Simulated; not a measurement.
Geometry optimisation, RKS PBE/def2-SVP.

input.yaml

```yaml
crystal:
  periodic: [false, false, false]
  atoms:
    - { symbol: O, position_ang: [-0.8476, -0.6521, -1.3586] }
    - { symbol: H, position_ang: [-0.1683, -1.1553, -0.8763] }
    - { symbol: H, position_ang: [-0.452, -0.389, -2.1931] }
    - { symbol: O, position_ang: [-0.4518, 1.0061, 0.7223] }
    - { symbol: C, position_ang: [0.6202, 0.3811, 1.1309] }
    - { symbol: O, position_ang: [1.08, -0.6177, 0.6417] }
    - { symbol: H, position_ang: [-0.8514, 0.5271, -0.059] }
    - { symbol: H, position_ang: [1.071, 0.8997, 1.9921] }
basis:
  gaussian: { orbitals: def2-SVP }
hamiltonian:
  xc: pbe
relax:
  f_tol: 0.02
  max_steps: 40
scf:
  lower_state_search: "off"
output:
  orbitals: {}
```

Run as:

```bash
$ dft run input.yaml --threads 1 --pin off --max-ram 2048MiB --backend cpu --events-out ev --progress --plain --runs-dir out
```

Question: Where does it end, and by what steps?

Answer: The forces met the threshold. After 7 steps the energy has fallen by 0.103 eV; H2 moved furthest, 0.16 Å.

| step | energy less start (eV) | largest force component (eV/Å) | accepted |
| --- | --- | --- | --- |
| 0 | 0.0000 | 1.605 | yes |
| 1 | -0.0577 | 0.681 | yes |
| 2 | -0.0639 | 0.712 | yes |
| 3 | -0.0912 | 0.483 | yes |
| 4 | -0.0870 | 0.378 | no |
| 5 | -0.1021 | 0.106 | yes |
| 6 | -0.1027 | 0.081 | yes |
| 7 | -0.1030 | 0.017 | yes |

```xyz
8
Properties=species:S:1:pos:R:3
O -0.870 -0.676 -1.290
H -0.087 -1.044 -0.794
H -0.478 -0.353 -2.124
O -0.469 1.012 0.666
C 0.600 0.363 1.096
O 1.069 -0.660 0.604
H -0.815 0.493 -0.150
H 1.051 0.863 1.992
```

Whether the end is a true minimum wasn't checked by a vibrational analysis.

Run time: 10 s on 1 thread of Arm Neoverse V1, on a shared host, peak memory 0.09 GiB.
